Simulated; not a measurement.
Breaking the Al1–H2 bond in AlH (multiplicity 1 held). Energies count from the point at 1.662 Å.


R- and RO- levels are restricted; in cc, def2 and unpolarised 6-31G sets they are followed outwards from rest. Unrestricted levels (U-) break spin symmetry where that is lower. Active spaces are followed from rest. Full CI gives the lowest state of the spin. Curves can end on different states.

Frozen-core correlation.

The values were computed with an electronic-structure code. Values without a source in brackets are computed.

The comparison value is 287.6 kJ/mol (FCI/cc-pV(D+d)Z). Full CI is exact for the correlated electrons in its own basis alone.

Task: Order these levels by the size of their error in the energy at R = 6.648 Å, against full CI in the same basis, smallest first: U-CCSD(T)/cc-pV(D+d)Z, SC-NEVPT2 on CASSCF(4,5)/cc-pV(D+d)Z, U-MP2/cc-pV(D+d)Z, R-MP2/cc-pV(D+d)Z, R-HF/cc-pV(D+d)Z. Give each level's value less the comparison value.

Result: U-CCSD(T)/cc-pV(D+d)Z (-0.1 kJ/mol), SC-NEVPT2 on CASSCF(4,5)/cc-pV(D+d)Z (-5.4 kJ/mol), U-MP2/cc-pV(D+d)Z (-22.8 kJ/mol), R-MP2/cc-pV(D+d)Z (91.6 kJ/mol), R-HF/cc-pV(D+d)Z (295.1 kJ/mol)

Doubts at one or more of the structures used: T1 above 0.05 (U-CCSD(T)/cc-pV(D+d)Z); a spin-contaminated determinant (U-CCSD(T)/cc-pV(D+d)Z, U-MP2/cc-pV(D+d)Z); a restricted determinant that unrestricted orbitals would lower (R-MP2/cc-pV(D+d)Z, R-HF/cc-pV(D+d)Z).
